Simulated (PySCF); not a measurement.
Gas-phase reaction: t-C₂H₂Cl₂ = 2 CHCl

Method: PySCF energies plus ideal-gas RRHO corrections (1 bar). † marks an energy on the PBE0/def2-TZVP geometry and frequencies; other levels use their own. MP2 freezes the core. 6-31G* has spherical d functions here. All species are closed-shell singlets. B3LYP is the form with VWN-RPA correlation. MP2 isn't extrapolated to the basis-set limit.

B3LYP/6-31G* gives ΔH°(298 K) = 653 kJ.

Task: What do LDA/def2-TZVP†, PBE0/def2-QZVP†, MP2/def2-TZVPP† give?

Result: LDA/def2-TZVP†: 730 kJ; PBE0/def2-QZVP†: 662 kJ; MP2/def2-TZVPP†: 685 kJ. For scale, ΔH°(298 K) is 653 kJ at this level, 634 kJ at ωB97M-V/def2-TZVP†, and runs from 570 to 730 kJ over the 20 levels computed († marks an energy on the PBE0/def2-TZVP geometry).
